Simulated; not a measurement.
**triplet C5H12S at 4 levels**

We compute a comparison of 4 runs (U-revPBE/6-31G*, UB3LYP/6-31G*, UCCSD/6-31G*, UCCSD(T)/6-31G*) of triplet C5H12S. 

The results are computed with an electronic-structure code.

43 further runs of the same task are left out: 43 set aside as unsound or not needed. Runs told in other sessions of the task aren't counted.

## (1) The system as given

C5H12S: 18 atoms, total charge 0, spin state triplet. As SMILES of the parent species, `CCSC(C)C`. Geometry: relaxed at PBE0-D4/def2-TZVP. This is one conformer, not always the lowest. That shape belongs to the parent species and isn't relaxed for this state.

Some bond lengths: C1–C2 1.517 Å, C2–S3 1.807 Å, S3–C4 1.819 Å, C4–C5 1.519 Å, C4–C6 1.519 Å, C1–H7 1.092 Å, C1–H8 1.092 Å, C1–H9 1.092 Å, C2–H10 1.092 Å, C2–H11 1.092 Å, C4–H12 1.095 Å, C5–H13 1.094 Å, C5–H14 1.091 Å, C5–H15 1.093 Å, C6–H16 1.093 Å, C6–H17 1.091 Å. Some angles: C1–C2–S3 108.8°, C2–S3–C4 103.0°, S3–C4–C5 112.8°, S3–C4–C6 112.8°, C5–C4–C6 112.2°, C1–C2–H10 110.2°, C1–C2–H11 110.2°, S3–C2–H10 109.7°, S3–C2–H11 109.7°, C2–C1–H7 110.3°.

## (2) A single-point energy at U-revPBE/6-31G(d) (spherical functions) (run 1)

File in.yaml:

```yaml
crystal:
  periodic: [false, false, false]
  atoms:
    - {symbol: C, position_ang: [1.058780, -0.145940, 2.672110]}
    - {symbol: C, position_ang: [0.576140, 0.234310, 1.284950]}
    - {symbol: S, position_ang: [-0.101150, -1.235380, 0.481510]}
    - {symbol: C, position_ang: [-0.616320, -0.611270, -1.147910]}
    - {symbol: C, position_ang: [0.552210, -0.130210, -1.990990]}
    - {symbol: C, position_ang: [-1.725380, 0.422990, -1.059280]}
    - {symbol: H, position_ang: [1.473340, 0.726660, 3.182130]}
    - {symbol: H, position_ang: [0.239790, -0.537300, 3.279340]}
    - {symbol: H, position_ang: [1.836030, -0.911370, 2.621380]}
    - {symbol: H, position_ang: [-0.194700, 1.005430, 1.351850]}
    - {symbol: H, position_ang: [1.404510, 0.628980, 0.692210]}
    - {symbol: H, position_ang: [-1.023660, -1.520240, -1.603940]}
    - {symbol: H, position_ang: [0.213600, 0.116760, -3.001780]}
    - {symbol: H, position_ang: [1.328380, -0.893270, -2.062020]}
    - {symbol: H, position_ang: [0.999020, 0.773390, -1.568980]}
    - {symbol: H, position_ang: [-1.367150, 1.348910, -0.602590]}
    - {symbol: H, position_ang: [-2.563980, 0.053120, -0.467920]}
    - {symbol: H, position_ang: [-2.089490, 0.674430, -2.060050]}
basis:
  gaussian:
    orbitals: 6-31G_st_-spherical.json
magnetization:
  spin_polarized: true
  initial_magnetization: 2
hamiltonian:
  xc: {name: revPBE}
accuracy: high
output: {orbitals: {seedname: orbitals}}
```

The basis set 6-31G* is read from a file made from the Basis Set Exchange's data (not shown).

Started as:

```bash
dft run in.yaml --threads 1 --pin off --max-ram 3480MiB --events-out events.jsonl --progress --plain --runs-dir runs
```

Log:

```text
Warning: RAYON_NUM_THREADS=1 ignored (pool sized by the plan → 1); use --threads N
Functional definition: revPBE
  name "revPBE"
  parameter kappa = 1.245
  parameter beta = 0.06672455060314922
  exchange = pbe_x(kappa = kappa, mu = beta*pi^2/3)
  correlation = pbe_c(beta = beta)
2905 factors; integrals over basis functions are off by at most 1.9e-8 eV
mean field evaluation 1: about -16192.3532 eV, gradient 5.4e1 eV
mean field evaluation 2: about -16160.4095 eV, gradient 8.9e1 eV
mean field evaluation 4: about -16206.6968 eV, gradient 7.3e0 eV
mean field evaluation 8: about -16206.9401 eV, gradient 1.7e-1 eV
mean field evaluation 16: about -16206.9403 eV, gradient 1.1e-4 eV
mean field evaluation 32: about -16205.9948 eV, gradient 1.6e-1 eV
mean field -16206.94028749 eV, -595.5940701067 hartree, gradient 6.8e-8 eV, S^2 2.002263; 2 other end points of the search recorded, 0 dependent functions left out
reference -16206.94029139 eV, -595.5940702499 hartree; 30, 28 occupied and 82, 84 virtual orbitals, 2905 factors
Total energy: -16206.94029139 eV, -595.5940702499 hartree
```

Run time: 31 s. Hardware: 1 thread of Intel Xeon Platinum 8259CL at 2.50GHz (Skylake/Cascade Lake), shared host; peak memory 0.52 GiB.

## (3) A single-point energy at UB3LYP/6-31G(d) (spherical functions) (run 2)

File job.yaml:

```yaml
crystal:
  periodic: [false, false, false]
  atoms:
    - {symbol: C, position_ang: [1.058780, -0.145940, 2.672110]}
    - {symbol: C, position_ang: [0.576140, 0.234310, 1.284950]}
    - {symbol: S, position_ang: [-0.101150, -1.235380, 0.481510]}
    - {symbol: C, position_ang: [-0.616320, -0.611270, -1.147910]}
    - {symbol: C, position_ang: [0.552210, -0.130210, -1.990990]}
    - {symbol: C, position_ang: [-1.725380, 0.422990, -1.059280]}
    - {symbol: H, position_ang: [1.473340, 0.726660, 3.182130]}
    - {symbol: H, position_ang: [0.239790, -0.537300, 3.279340]}
    - {symbol: H, position_ang: [1.836030, -0.911370, 2.621380]}
    - {symbol: H, position_ang: [-0.194700, 1.005430, 1.351850]}
    - {symbol: H, position_ang: [1.404510, 0.628980, 0.692210]}
    - {symbol: H, position_ang: [-1.023660, -1.520240, -1.603940]}
    - {symbol: H, position_ang: [0.213600, 0.116760, -3.001780]}
    - {symbol: H, position_ang: [1.328380, -0.893270, -2.062020]}
    - {symbol: H, position_ang: [0.999020, 0.773390, -1.568980]}
    - {symbol: H, position_ang: [-1.367150, 1.348910, -0.602590]}
    - {symbol: H, position_ang: [-2.563980, 0.053120, -0.467920]}
    - {symbol: H, position_ang: [-2.089490, 0.674430, -2.060050]}
basis:
  gaussian: {orbitals: 6-31G_st_-spherical.json}
total_charge: 0
magnetization: {spin_polarized: true, initial_magnetization: 2}
hamiltonian: {xc: {name: B3LYP}}
accuracy: high
output: {orbitals: {seedname: orbitals}}
```

The basis set 6-31G* is read from a file made from the Basis Set Exchange's data (not shown).

Started as:

```bash
dft run job.yaml --threads 1 --pin off --max-ram 3480MiB --events-out events.jsonl --progress --plain --runs-dir runs
```

Log:

```text
Warning: RAYON_NUM_THREADS=1 ignored (pool sized by the plan → 1); use --threads N
Functional definition: B3LYP
  name "B3LYP"
  parameter a0 = 0.2
  parameter ax = 0.72
  parameter ac = 0.81
  exchange = (1 - a0 - ax)*slater_x + ax*b88_x + a0*exact_x
  correlation = (1 - ac)*vwn_rpa_c + ac*lyp_c
2905 factors; integrals over basis functions are off by at most 1.9e-8 eV
mean field evaluation 1: about -16199.7935 eV, gradient 4.7e1 eV
mean field evaluation 2: about -16190.1403 eV, gradient 6.2e1 eV
mean field evaluation 4: about -16210.7171 eV, gradient 3.4e0 eV
mean field evaluation 8: about -16211.1957 eV, gradient 1.8e-1 eV
mean field evaluation 16: about -16211.1963 eV, gradient 2.7e-3 eV
mean field evaluation 32: about -16211.0016 eV, gradient 1.7e0 eV
mean field -16211.19628430 eV, -595.7504751043 hartree, gradient 9.0e-8 eV, S^2 2.003267; 2 other end points of the search recorded, 0 dependent functions left out
reference -16211.19632850 eV, -595.7504767287 hartree; 30, 28 occupied and 82, 84 virtual orbitals, 2905 factors
Total energy: -16211.19632850 eV, -595.7504767287 hartree
```

It took 42 s on 1 thread of Intel Xeon Platinum 8259CL at 2.50GHz (Skylake/Cascade Lake), shared host; peak memory 0.75 GiB.

Run 3 isn't shown in full; the table further down has it.

## (4) A single-point energy at UCCSD(T)/6-31G(d) (spherical functions) (run 4)

File molecule.yaml:

```yaml
basis:
  gaussian:
    orbitals: 6-31G_st_-spherical.json
crystal:
  periodic: [false, false, false]
  atoms:
    - {symbol: C, position_ang: [1.058780, -0.145940, 2.672110]}
    - {symbol: C, position_ang: [0.576140, 0.234310, 1.284950]}
    - {symbol: S, position_ang: [-0.101150, -1.235380, 0.481510]}
    - {symbol: C, position_ang: [-0.616320, -0.611270, -1.147910]}
    - {symbol: C, position_ang: [0.552210, -0.130210, -1.990990]}
    - {symbol: C, position_ang: [-1.725380, 0.422990, -1.059280]}
    - {symbol: H, position_ang: [1.473340, 0.726660, 3.182130]}
    - {symbol: H, position_ang: [0.239790, -0.537300, 3.279340]}
    - {symbol: H, position_ang: [1.836030, -0.911370, 2.621380]}
    - {symbol: H, position_ang: [-0.194700, 1.005430, 1.351850]}
    - {symbol: H, position_ang: [1.404510, 0.628980, 0.692210]}
    - {symbol: H, position_ang: [-1.023660, -1.520240, -1.603940]}
    - {symbol: H, position_ang: [0.213600, 0.116760, -3.001780]}
    - {symbol: H, position_ang: [1.328380, -0.893270, -2.062020]}
    - {symbol: H, position_ang: [0.999020, 0.773390, -1.568980]}
    - {symbol: H, position_ang: [-1.367150, 1.348910, -0.602590]}
    - {symbol: H, position_ang: [-2.563980, 0.053120, -0.467920]}
    - {symbol: H, position_ang: [-2.089490, 0.674430, -2.060050]}
total_charge: 0
magnetization:
  spin_polarized: true
  initial_magnetization: 2
correlation:
  method: ccsd_t
  frozen_orbitals: {C: 1, H: 0, S: 5}
accuracy: high
scf:
  omitted_lower_state_checks: [cluster_reference, increment]
```

The basis set 6-31G* is read from a file made from the Basis Set Exchange's data (not shown).

Started as:

```bash
dft run molecule.yaml --threads 1 --pin off --max-ram 3480MiB --events-out events.jsonl --progress --plain --runs-dir runs
```

Log:

```text
Warning: RAYON_NUM_THREADS=1 ignored (pool sized by the plan → 1); use --threads N
[... 12 lines left out ...]
10 core orbitals not correlated: weight in the atoms' cores, before any rotation towards them, 1.000 or more for the frozen orbitals, at most 0.000 for the correlated occupied ones
[... 34 lines left out ...]
Total energy: -16177.38702369 eV, -594.5080076939 hartree
Checks for a lower state left out: cluster_reference, increment
```

It took 6 min on 1 thread of Intel Xeon Platinum 8259CL at 2.50GHz (Skylake/Cascade Lake), shared host; peak memory 2.5 GiB.

## (5) Overview of the runs

```
run                                  level  frozen core orbitals  energy (Eh)   ⟨S²⟩  wall time
  1  U-revPBE/6-31G* (spherical functions)                     –  -595.594070  2.002       31 s
  2    UB3LYP/6-31G* (spherical functions)                     –  -595.750477  2.003       42 s
  3     UCCSD/6-31G* (spherical functions)                    10  -594.482068  2.017    4.1 min
  4  UCCSD(T)/6-31G* (spherical functions)                    10  -594.508008  2.017      6 min
```

## (6) What came out

```
                                           quantity          value
                                run 4: total energy  -594.50801 Eh
run 4: correlation energy (10 core orbitals frozen)     -874.3 mEh
                              run 4: (T) correction     -25.94 mEh
           run 4: ⟨S²⟩ of the reference determinant          2.017
                               run 4: T1 diagnostic          0.013
```

What this shows: Totals of different functionals can't be ranked against each other. All runs together took 11 min, the longest 6 min.
